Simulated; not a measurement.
Input (B97M-V/def2-TZVPD) for planar triplet NH3, an excited state (the ground state is a pyramidal singlet), as a single point at a B3LYP-D3(BJ)/def2-TZVP geometry:

Input:
```yaml
crystal:
  periodic: [false, false, false]
  atoms:
    - {symbol: N, position_ang: [0.00000000, 0.00000000, -0.00000000]}
    - {symbol: H, position_ang: [-0.66921757, -0.87421575, 0.00485129]}
    - {symbol: H, position_ang: [-0.42113606, 1.01593440, 0.05148382]}
    - {symbol: H, position_ang: [1.09035363, -0.14171865, -0.05633511]}
basis:
  gaussian:
    orbitals: def2-TZVPD
hamiltonian:
  xc: {name: B97M-V}
magnetization: {spin_polarized: true, initial_magnetization: 2}
output: {forces: true}
```

End of the output:

```
integrals: 0.01 GiB planned
332 factors; their error is unknown
mean field: 0.18 GiB planned
mean field evaluation 1: about -1532.3711 eV, gradient 2.0e1 eV
mean field evaluation 2: about -1530.7783 eV, gradient 2.7e1 eV
mean field evaluation 4: about -1534.0093 eV, gradient 7.1e-2 eV
mean field evaluation 8: about -1534.0042 eV, gradient 4.4e-3 eV
mean field -1534.00422299 eV, -56.3736154096 hartree, gradient 6.7e-5 eV, S^2 2.002765; 0 other end points of the search recorded, 0 dependent functions left out
the calculation of the forces begins
reference -1534.00427012 eV, -56.3736171414 hartree; 6, 4 occupied and 58, 60 virtual orbitals, 332 factors
Total energy: -1534.00427012 eV, -56.3736171414 hartree
Atom 0 at     0.000000     0.000000    -0.000000 Å, force     0.000523     0.000683    -0.000004 eV/Å
Atom 1 at    -0.669218    -0.874216     0.004851 Å, force     0.247099     0.322792    -0.001791 eV/Å
Atom 2 at    -0.421136     1.015934     0.051484 Å, force     0.155012    -0.375288    -0.018992 eV/Å
Atom 3 at     1.090354    -0.141719    -0.056335 Å, force    -0.402634     0.051814     0.020787 eV/Å
Dipole moment:    -0.000003    -0.000004     0.000000 e Å
```
